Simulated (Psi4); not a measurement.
**[BH4]− (SMILES [H][B-]([H])([H])[H]) at TPSS/def2-TZVP (sweep point 6)**

Aim: the vertical ionisation energy of [BH4]− at TPSS/def2-TZVP (sweep point 6), from 2 runs. 

The calculation is run with Psi4 1.11.

4 further runs of the same task are left out: 4 set aside as unsound or not needed.

## (1) The structure to begin with

The species is [BH4]− (5 atoms), meant as a singlet with charge -1. SMILES: `[H][B-]([H])([H])[H]`. The shape is that of a GFN2-xTB optimisation.

Bond lengths: B1–H2 1.229 Å, B1–H3 1.229 Å, B1–H4 1.229 Å, B1–H5 1.229 Å. Angles: H2–B1–H3 109.5°, H2–B1–H4 109.5°, H2–B1–H5 109.5°, H3–B1–H4 109.5°, H3–B1–H5 109.5°, H4–B1–H5 109.5°.

## (2) A single-point energy at TPSS/def2-TZVP (sweep point 6)

File bh4.in:

```
memory 1600 MB

molecule {
  -1 1
  B      0.000000    -0.000190    -0.000050
  H      0.011880    -0.020580     1.229120
  H      1.154650     0.011840    -0.420810
  H     -0.587600     1.007810    -0.387560
  H     -0.578930    -0.998880    -0.420690
  symmetry c1
}

set globals {
  basis def2-TZVP
  puream true
  scf_type pk
  dft_radial_points 99
  dft_spherical_points 590
}

e_tot = energy("tpss")
```

Launch:

```bash
$ psi4 bh4.in bh4.out -n 1
```

bh4.out:

```text
[...]
  Running in c1 symmetry.
[...]
  Nuclear repulsion =   10.192673175633663
[...]
  Multiplicity = 1
[...]
  Nalpha       = 5
  Nbeta        = 5
[...]
    Number of basis functions: 55
[...]
   @RKS iter   1:   -26.94423077704725   -2.34543e-01   1.23999e-02 ADIIS/DIIS
[...]
   @RKS iter   6:   -27.27849923660954   -5.80051e-07   5.01835e-07 DIIS
[...]
    Orbital Energies [Eh]
    ---------------------
    Doubly Occupied:
       1A     -6.277443     2A     -0.211869     3A     -0.027479
       4A     -0.027421     5A     -0.027391
[...]
  @RKS Final Energy:   -27.27849923660954
   => Energetics <=
    Nuclear Repulsion Energy =             10.1926731756336633
    One-Electron Energy =                 -57.8486349492384733
    Two-Electron Energy =                  26.1221829140618809
    DFT Exchange-Correlation Energy =      -5.7447203770666144
    Empirical Dispersion Energy =           0.0000000000000000
    VV10 Nonlocal Energy =                  0.0000000000000000
    Total Energy =                        -27.2784992366095409
[...]
 Multipole Moments:
 ------------------------------------------------------------------------------------
     Multipole            Electronic (a.u.)      Nuclear  (a.u.)        Total (a.u.)
 ------------------------------------------------------------------------------------
 L = 1.  Multiply by 2.5417464519 to convert [e a0] to [Debye]
 Dipole X            :          0.0000293           -0.0000000            0.0000293
 Dipole Y            :         -0.0014616            0.0007126           -0.0007490
 Dipole Z            :         -0.0005890            0.0001950           -0.0003940
 Magnitude           :                                                    0.0008468
[...]
```

Wall time 9 s (1 thread of Intel Xeon 6975P-C (Granite Rapids), shared host); peak memory 0.81 GiB.

## (3) Doublet neutral BH4

File job.inp:

```
memory 1600 MB

molecule molecule1 {
  0 2
  B      0.000000    -0.000190    -0.000050
  H      0.011880    -0.020580     1.229120
  H      1.154650     0.011840    -0.420810
  H     -0.587600     1.007810    -0.387560
  H     -0.578930    -0.998880    -0.420690
  symmetry c1
}

set basis def2-TZVP
set reference uks
set puream true
set scf_type pk
set dft_radial_points 99
set dft_spherical_points 590
set maxiter 150

energy_value = energy("tpss")
```

Launch:

```bash
$ psi4 -n 1 job.inp job.out
```

job.out:

```text
[...]
  Running in c1 symmetry.
[...]
  Nuclear repulsion =   10.192673175633663
[...]
  Multiplicity = 2
[...]
  Nalpha       = 5
  Nbeta        = 4
[...]
    Number of basis functions: 55
[...]
   @UKS iter   1:   -26.98136400030661   -2.71677e-01   8.02893e-03 DIIS/ADIIS
[...]
   @UKS iter  14:   -27.12345344350816   -1.15486e-08   6.54961e-07 DIIS
[...]
   @S^2 Observed:                7.561655457E-01
[...]
    Orbital Energies [Eh]
    ---------------------
    Alpha Occupied:
       1A     -6.589521     2A     -0.524772     3A     -0.346340
       4A     -0.328231     5A     -0.328207
    Alpha Virtual:
       6A      0.040133     7A      0.074949     8A      0.074962
       9A      0.075832    10A      0.117931    11A      0.128152
      12A      0.128180    13A      0.219217    14A      0.312410
      15A      0.328343    16A      0.382058    17A      0.382094
      18A      0.388279    19A      0.561968    20A      0.672734
      21A      0.675997    22A      0.676076    23A      0.698199
      24A      0.839584    25A      0.859492    26A      0.859589
[...]
  @UKS Final Energy:   -27.12345344350816
   => Energetics <=
    Nuclear Repulsion Energy =             10.1926731756336633
    One-Electron Energy =                 -55.0695910398554460
    Two-Electron Energy =                  23.2267412624949650
    DFT Exchange-Correlation Energy =      -5.4732768417813489
    Empirical Dispersion Energy =           0.0000000000000000
    VV10 Nonlocal Energy =                  0.0000000000000000
    Total Energy =                        -27.1234534435081649
[...]
 Multipole Moments:
 ------------------------------------------------------------------------------------
     Multipole            Electronic (a.u.)      Nuclear  (a.u.)        Total (a.u.)
 ------------------------------------------------------------------------------------
 L = 1.  Multiply by 2.5417464519 to convert [e a0] to [Debye]
 Dipole X            :         -0.0002530           -0.0000000           -0.0002530
 Dipole Y            :          0.0011481            0.0007126            0.0018607
 Dipole Z            :          0.0003058            0.0001950            0.0005009
 Magnitude           :                                                    0.0019435
[...]
```

It took 37 s on 1 thread of Intel Xeon 6975P-C (Granite Rapids), shared host; peak memory 0.81 GiB.

## (4) Results

At TPSS/def2-TZVP (sweep point 6):

| quantity | value |
| --- | --- |
| singlet [BH4]−: total energy | -27.27850 Eh |
| singlet [BH4]−: HOMO energy | -0.75 eV |
| singlet [BH4]−: LUMO energy | 6.44 eV |
| singlet [BH4]−: HOMO–LUMO gap (to an unbound level, set by the basis) | 7.19 eV |
| doublet neutral BH4: total energy | -27.12345 Eh |
| doublet neutral BH4: dipole moment | 0.00 D |
| doublet neutral BH4: HOMO energy (highest over α and β) | -8.20 eV |
| doublet neutral BH4: LUMO energy (lowest over α and β) | -7.74 eV |
| doublet neutral BH4: ⟨S²⟩ | 0.756 |
| vertical detachment energy (to the doublet neutral) | 4.219 eV |

The vertical ionisation energy comes to 4.22 eV (97 kcal/mol). −ε(HOMO) before ionisation, 0.75 eV, is 3.47 eV below this ionisation energy.
